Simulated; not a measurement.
**Rock-salt MgSe**

Level of theory: HSE06+SOC (plane waves, PAW).

Run with plane-wave cutoff 460 eV, 8×8×8 k mesh, Fermi–Dirac smearing 0.01 eV, PAW data made under PBE.

Cell: measured lattice: a = 5.460 Å, b = 5.460 Å, c = 5.460 Å, α = 90.00°, β = 90.00°, γ = 90.00°.

band gap: 2.52 eV (on the SCF k mesh) (indirect)
smallest direct gap on the k points sampled: 3.42 eV

Note: cell and atoms aren't relaxed at this level.

The program is a code for electronic structure.
